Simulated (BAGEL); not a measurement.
**CH3Cl (chloromethane) at FCI/STO-3G (density fitting with qzvpp-jkfit)**

What is the energy change on altering one bond length of CH3Cl (chloromethane) at FCI/STO-3G (density fitting with qzvpp-jkfit)? 

The results are computed with BAGEL 1.2.2.

16 further runs of the same task are left out: 1 that didn't finish, 15 set aside as unsound or not needed.

**1. Starting point**

CH3Cl: 5 atoms, total charge 0, spin state singlet. As SMILES, `CCl`. The coordinates come from a PBE0-D4/def2-TZVP relaxation.

Bond lengths: C1–Cl2 1.773 Å, C1–H3 1.087 Å, C1–H4 1.088 Å, C1–H5 1.088 Å. Angles: Cl2–C1–H3 108.7°, Cl2–C1–H4 108.7°, Cl2–C1–H5 108.6°, H3–C1–H4 110.3°, H3–C1–H5 110.3°, H4–C1–H5 110.3°.

**2. The energy at FCI/STO-3G (density fitting with qzvpp-jkfit)**

File input.json:

```json
{ "bagel" : [

{
  "title" : "molecule",
  "basis" : "sto-3g",
  "df_basis" : "qzvpp-jkfit",
  "angstrom" : true,
  "geometry" : [
    { "atom" : "C", "xyz" : [   -0.120900,    0.010000,    0.051300 ] },
    { "atom" : "Cl", "xyz" : [    1.469400,   -0.290800,   -0.672500 ] },
    { "atom" : "H", "xyz" : [   -0.284800,   -0.715400,    0.844700 ] },
    { "atom" : "H", "xyz" : [   -0.880000,   -0.097100,   -0.720100 ] },
    { "atom" : "H", "xyz" : [   -0.133800,    1.019700,    0.455100 ] }
  ]
},
{
  "title" : "hf"
},
{
  "title" : "fci",
  "nstate" : 1,
  "ncore" : 6
}

]}
```

On the command line:

```console
BAGEL_NUM_THREADS=1 BAGEL input.json > input.out
```

The program printed:

```text
* using 1 threads per process

  ===============================================================
  ===============================================================

  *** Geometry ***

  { "atom" : "C", "xyz" : [     -0.228468,      0.018897,      0.096943 ] },
  { "atom" : "Cl", "xyz" : [      2.776764,     -0.549532,     -1.270841 ] },
  { "atom" : "H", "xyz" : [     -0.538194,     -1.351910,      1.596252 ] },
  { "atom" : "H", "xyz" : [     -1.662959,     -0.183492,     -1.360792 ] },
  { "atom" : "H", "xyz" : [     -0.252845,      1.926954,      0.860014 ] },

  Number of auxiliary basis functions:      257

  Since a DF basis is specified, we compute 2- and 3-index integrals:
    o Being stored without compression. Storage requirement is 0.001 GB

  Number of basis functions:       17
  Number of electrons      :       26

    * METHOD: MOLECULE                             0.04

  *** RHF ***

  === Nuclear Repulsion ===
    51.5382871537

      * DIIS with orbital gradients will be used.

  === RHF iteration (sto-3g) ===
      0       -493.68147025          0.01837855           0.00
      1       -493.72019315          0.00515884           0.00
      2       -493.72263408          0.00098942           0.00
      3       -493.72279287          0.00004148           0.00
      4       -493.72279322          0.00000700           0.00
      5       -493.72279323          0.00000067           0.00
      6       -493.72279323          0.00000008           0.00
      7       -493.72279323          0.00000001           0.00
    * SCF iteration converged.

    * Permanent dipole moment:
           (    0.796059,    -0.150586,    -0.362299) a.u.

    * METHOD: HF                                   0.05

  ---------------------------
        FCI calculation
  ---------------------------

  Performs exactly the same way as Knowles & Handy 1984 CPL

  o alpha-beta strings
      length:           660
  o size of the space
      determinant space:  108900
      spin-adapted space: 32670

  o single displacement lists (alpha)
      length:         11550
  o single displacement lists (beta)
      length:         11550

     guess   0:   closed 1111111....          open ...........

  === FCI iteration ===

      0  0      -493.72279323     1.18e-03      0.11
      1  0      -493.79990441     4.16e-04      0.11
      2  0      -493.80695981     1.44e-04      0.10
      3  0      -493.80767949     4.83e-05      0.11
      4  0      -493.80775631     1.36e-05      0.11
      5  0      -493.80776142     4.57e-06      0.11
      6  0      -493.80776192     1.22e-06      0.10
      7  0      -493.80776196     3.46e-07      0.11
      8  0      -493.80776197     9.62e-08      0.11
      9  0      -493.80776197     2.74e-08      0.11
     10  0      -493.80776197     7.76e-09      0.11
     11  0      -493.80776197     2.47e-09      0.10
     12  0      -493.80776197     7.61e-10      0.11
     13  0      -493.80776197     2.31e-10      0.10
     14  0 *    -493.80776197     7.02e-11      0.10

     * ci vector, state   0, <S^2> = -0.0000
       2222222....     0.9745402923
       2222.222...    -0.1018910427
       222.222.2..    -0.0612661765
       22.2222..2.    -0.0612156342

    * METHOD: FCI                                  1.62

  ===============================================================
```

It took 1.8 s on 1 thread of Arm Neoverse V2, shared host; peak memory 0.18 GiB.

**3. The distorted shape, same level**

File job.json:

```json
{ "bagel": [

{
  "title": "molecule",
  "basis": "sto-3g",
  "df_basis": "qzvpp-jkfit",
  "angstrom": true,
  "geometry": [
    { "atom": "C", "xyz": [   -0.038947,    0.372715,   -0.345416 ] },
    { "atom": "Cl", "xyz": [    1.551353,    0.071915,   -1.069216 ] },
    { "atom": "H", "xyz": [   -0.284800,   -0.715400,    0.844700 ] },
    { "atom": "H", "xyz": [   -0.798047,    0.265615,   -1.116816 ] },
    { "atom": "H", "xyz": [   -0.051847,    1.382415,    0.058384 ] }
  ]
},
{ "title": "hf" },
{ "title": "fci", "nstate": 1, "ncore": 6 }

]}
```

On the command line:

```console
BAGEL_NUM_THREADS=1 BAGEL job.json > job.out
```

The program printed:

```text
* using 1 threads per process

  ===============================================================
  ===============================================================

  *** Geometry ***

  { "atom" : "C", "xyz" : [     -0.073599,      0.704329,     -0.652742 ] },
  { "atom" : "Cl", "xyz" : [      2.931632,      0.135900,     -2.020525 ] },
  { "atom" : "H", "xyz" : [     -0.538194,     -1.351910,      1.596252 ] },
  { "atom" : "H", "xyz" : [     -1.508090,      0.501940,     -2.110476 ] },
  { "atom" : "H", "xyz" : [     -0.097977,      2.612386,      0.110330 ] },

  Number of auxiliary basis functions:      257

  Since a DF basis is specified, we compute 2- and 3-index integrals:
    o Being stored without compression. Storage requirement is 0.001 GB

  Number of basis functions:       17
  Number of electrons      :       26

    * METHOD: MOLECULE                             0.04

  *** RHF ***

  === Nuclear Repulsion ===
    49.8780943074

      * DIIS with orbital gradients will be used.

  === RHF iteration (sto-3g) ===
      0       -493.54605925          0.02323200           0.00
      1       -493.59362167          0.00967779           0.00
      2       -493.60103601          0.00142547           0.00
      3       -493.60133989          0.00011652           0.00
      4       -493.60134267          0.00002325           0.00
      5       -493.60134278          0.00000235           0.00
      6       -493.60134278          0.00000033           0.00
      7       -493.60134278          0.00000007           0.00
      8       -493.60134278          0.00000002           0.00
      9       -493.60134278          0.00000001           0.00
    * SCF iteration converged.

    * Permanent dipole moment:
           (    0.776731,    -0.164382,    -0.336915) a.u.

    * METHOD: HF                                   0.05

  ---------------------------
        FCI calculation
  ---------------------------

  Performs exactly the same way as Knowles & Handy 1984 CPL

  o alpha-beta strings
      length:           660
  o size of the space
      determinant space:  108900
      spin-adapted space: 32670

  o single displacement lists (alpha)
      length:         11550
  o single displacement lists (beta)
      length:         11550

     guess   0:   closed 1111111....          open ...........

  === FCI iteration ===

      0  0      -493.60134278     1.25e-03      0.11
      1  0      -493.70332132     5.50e-04      0.11
      2  0      -493.71903521     2.38e-04      0.10
      3  0      -493.72129739     9.66e-05      0.10
      4  0      -493.72163807     3.35e-05      0.10
      5  0      -493.72167086     1.45e-05      0.11
      6  0      -493.72167753     4.51e-06      0.11
      7  0      -493.72167830     1.83e-06      0.11
      8  0      -493.72167841     6.99e-07      0.11
      9  0      -493.72167842     2.55e-07      0.11
     10  0      -493.72167842     1.07e-07      0.11
     11  0      -493.72167843     4.70e-08      0.11
     12  0      -493.72167843     1.92e-08      0.11
     13  0      -493.72167843     7.02e-09      0.11
     14  0      -493.72167843     2.61e-09      0.11
     15  0      -493.72167843     1.03e-09      0.11
     16  0      -493.72167843     3.76e-10      0.11
     17  0      -493.72167843     1.41e-10      0.11
     18  0 *    -493.72167843     4.78e-11      0.10

     * ci vector, state   0, <S^2> = 0.0000
       2222222....    -0.9495667330
       222222.2...     0.1150658014
       2222b2a2...     0.0884323179
       2222a2b2...     0.0884323179
       2222.222...     0.0703834451
       222a22b2...     0.0594721768
       222b22a2...     0.0594721768
       22.2222..2.     0.0585267451
       2222.22.2..     0.0533359041

    * METHOD: FCI                                  2.06

  ===============================================================
```

It took 2.3 s on 1 thread of Arm Neoverse V2, shared host; peak memory 0.18 GiB.

**4. Outcome**

Level: FCI/STO-3G (density fitting with qzvpp-jkfit), 6 core orbitals frozen.

```
                                                         quantity          value
                                        first shape: total energy  -493.80776 Eh
                                    distorted shape: total energy  -493.72168 Eh
energy change with the C1–H3 bond stretched from 1.087 to 1.631 Å       2.342 eV
```

With the C1–H3 bond stretched from 1.087 to 1.631 Å the energy rises by 2.34 eV (226 kJ/mol). The first shape isn't relaxed at this level, so the change isn't measured from a minimum. The minimal basis adds a large error of its own.
